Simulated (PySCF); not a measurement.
# One shape, several levels: C2H4OS (thioacetic acid)

We compute a comparison of 6 runs (HF/STO-3G, B3LYP/6-31G*, B2PLYP/def2-SVP, wB97M-V/def2-SVP, wB97X/def2-SVP, SCS-MP2/def2-SVP) of C2H4OS (thioacetic acid). The job is set up through a Python script.

The results are computed with PySCF 2.14.0.

2 further runs of the same task are left out: 2 set aside as unsound or not needed.

## 1. Starting point

C2H4OS: 8 atoms, total charge 0, spin state singlet. As SMILES, `CC(=O)S`. The coordinates come from a PBE0-D4/def2-TZVP relaxation. This is one conformer, not always the lowest.

Bond lengths: C1–C2 1.502 Å, C2–O3 1.197 Å, C2–S4 1.790 Å, C1–H5 1.089 Å, C1–H6 1.091 Å, C1–H7 1.093 Å, S4–H8 1.343 Å. Angles: C1–C2–O3 124.3°, C1–C2–S4 112.8°, O3–C2–S4 122.9°, C2–C1–H5 109.1°, C2–C1–H6 111.9°, C2–C1–H7 108.4°, C2–S4–H8 94.2°, H5–C1–H6 110.6°, H5–C1–H7 108.7°, H6–C1–H7 108.0°.

## 2. A single-point energy at HF/STO-3G (run 1)

input.py

```python
from pyscf import gto, scf

mol = gto.M(
    atom='''
C    0.009370   1.055190  -0.001860
C    0.278630  -0.411990  -0.177640
O    1.155120  -0.860900  -0.857880
S   -0.880520  -1.440710   0.717560
H    0.927940   1.610960  -0.185020
H   -0.384160   1.280630   0.989940
H   -0.737970   1.359090  -0.739990
H   -0.368420  -2.592290   0.254890
''',
    charge=0,
    basis='sto-3g',
    verbose=4,
    max_memory=1860,
)

myscf = scf.RHF(mol)
myscf.conv_tol = 1e-10
myscf.kernel()
if not myscf.converged:
    myscf = myscf.newton().run(myscf.mo_coeff, myscf.mo_occ)

e_final = myscf.e_tot
print('E(%s) = %.9f' % ('HF', e_final))
```

Started as:

```sh
$ OMP_NUM_THREADS=1 python input.py
```

Standard output:

```text
PySCF version 2.14.0

[... 64 lines left out ...]
converged SCF energy = -544.135290329745
E(HF) = -544.135290330
```

Run time: 0.7 s. Hardware: 1 thread of Arm Neoverse V1, shared host; peak memory 0.091 GiB.

## 3. The energy at B3LYP/6-31G(d) (spherical functions) (run 2)

run.py

```python
from pyscf import gto, dft

mol = gto.Mole()
mol.atom = '''
C      0.009370     1.055190    -0.001860
C      0.278630    -0.411990    -0.177640
O      1.155120    -0.860900    -0.857880
S     -0.880520    -1.440710     0.717560
H      0.927940     1.610960    -0.185020
H     -0.384160     1.280630     0.989940
H     -0.737970     1.359090    -0.739990
H     -0.368420    -2.592290     0.254890
'''
mol.charge = 0
mol.basis = '6-31g*'
mol.spin = 0
mol.verbose = 3
mol.max_memory = 1860
mol.build()

mf = dft.RKS(mol)
mf.xc = 'b3lyp'
mf.conv_tol = 1e-10
mf.grids.level = 5
mf.kernel()
if not mf.converged:
    mf = mf.newton().run(mf.mo_coeff, mf.mo_occ)

e_final = mf.e_tot
print(f'total energy: {e_final:.8f} hartree')
```

Started as:

```sh
$ OMP_NUM_THREADS=1 python run.py
```

Standard output:

```text
converged SCF energy = -552.02830210583
total energy: -552.02830211 hartree
```

Run time: 17 s. Hardware: 1 thread of Arm Neoverse V1, shared host; peak memory 0.35 GiB.

Runs 3 to 5 aren't shown in full; the table further down has their settings and results.

## 4. The energy at SCS-MP2/def2-SVP (run 6)

run.py

```python
from pyscf import gto, mp

mol = gto.M(
    atom=[
    ('C', (0.009370, 1.055190, -0.001860)),
    ('C', (0.278630, -0.411990, -0.177640)),
    ('O', (1.155120, -0.860900, -0.857880)),
    ('S', (-0.880520, -1.440710, 0.717560)),
    ('H', (0.927940, 1.610960, -0.185020)),
    ('H', (-0.384160, 1.280630, 0.989940)),
    ('H', (-0.737970, 1.359090, -0.739990)),
    ('H', (-0.368420, -2.592290, 0.254890)),
],
    spin=0,
    charge=0,
    basis='def2-svp',
    max_memory=1860,
    verbose=4,
)

mf = mol.RHF()
mf.conv_tol = 1e-10
mf.kernel()
if not mf.converged:
    mf = mf.newton().run(mf.mo_coeff, mf.mo_occ)

pt = mp.MP2(mf, frozen=8).run()
e_tot = mf.e_tot + 1.2 * pt.e_corr_os + pt.e_corr_ss / 3
print(f'total energy: {e_tot:.8f} hartree')
```

Started as:

```sh
$ OMP_NUM_THREADS=1 python run.py
```

Standard output:

```text
PySCF version 2.14.0

[... 66 lines left out ...]
converged SCF energy = -550.217194015506
[... 1 line left out ...]
******** <class 'pyscf.mp.mp2.RMP2'> ********
nocc = 12, nmo = 72
frozen orbitals 8
E(RMP2) = -550.804622808656  E_corr = -0.587428793149597
E(SCS-RMP2) = -550.793999156928  E_corr = -0.576805141421503
E_corr(same-spin) = -0.147818550413093
E_corr(oppo-spin) = -0.439610242736504
total energy: -550.79399916 hartree
```

It took 1.7 s on 1 thread of Arm Neoverse V1, shared host; peak memory 0.17 GiB.

## 5. Overview of the runs

```csv
run,level,integration grid,frozen core orbitals,energy (Eh),dipole moment (D) of the reference,HOMO energy (eV),LUMO energy (eV),wall time
1,HF/STO-3G,–,–,-544.135290,1.07,-7.59,8.18,0.7 s
2,B3LYP/6-31G* (spherical functions),5,–,-552.028302,1.52,-7.19,-0.52,17 s
3,B2PLYP/def2-SVP,5,8,-551.502851,1.76,-8.74,1.24,18 s
4,wB97M-V/def2-SVP,5,–,-551.712278,1.63,-9.82,1.95,98 s
5,wB97X/def2-SVP,5,–,-551.756679,1.59,-9.95,1.93,27 s
6,SCS-MP2/def2-SVP,–,8,-550.793999,1.97,-10.66,3.89,1.7 s
```

## 6. Outcome

```
                                          quantity          value
                               run 6: total energy  -550.79400 Eh
       run 6: dipole moment (Hartree–Fock density)         1.97 D
        run 6: HOMO energy (Hartree–Fock orbitals)      -10.66 eV
        run 6: LUMO energy (Hartree–Fock orbitals)        3.89 eV
      run 6: HOMO–LUMO gap (Hartree–Fock orbitals)       14.56 eV
run 6: correlation energy (8 core orbitals frozen)     -576.8 mEh
```

Over runs 1, 2, 3, 4, 5 the dipole moment (its size) runs from 1.07 D (HF/STO-3G) to 1.76 D (B2PLYP/def2-SVP). The two ends differ in method and basis. A double hybrid's value is that of its SCF part. Over runs 1, 2, 3, 4, 5 the HOMO–LUMO gap runs from 6.67 eV (B3LYP/6-31G*) to 15.77 eV (HF/STO-3G). Totals of different functionals can't be ranked against each other. In run 1 the basis is minimal, so the values are rough. All runs together took 2.7 min, the longest 98 s.
